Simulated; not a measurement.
How the zone-centre LO phonon frequency of rock-salt MgSe moves with the method

No measured value is used here.

| level (code) | value (cm⁻¹) | cell (Å³/atom) |
|---|---|---|
| LDA | 312 | 19.59 |
| PBE | [?] | 20.89 |
| r²SCAN | 315 | 20.48 |

Problem. Some entries are withheld; supply them.

Solution. 
- PBE, value (cm⁻¹): 298

Each level is taken at its own relaxed cell. Cutoffs differ between the levels. The program's density-functional and Hartree–Fock values are scalar-relativistic unless marked +SOC, with PAW data made under PBE.
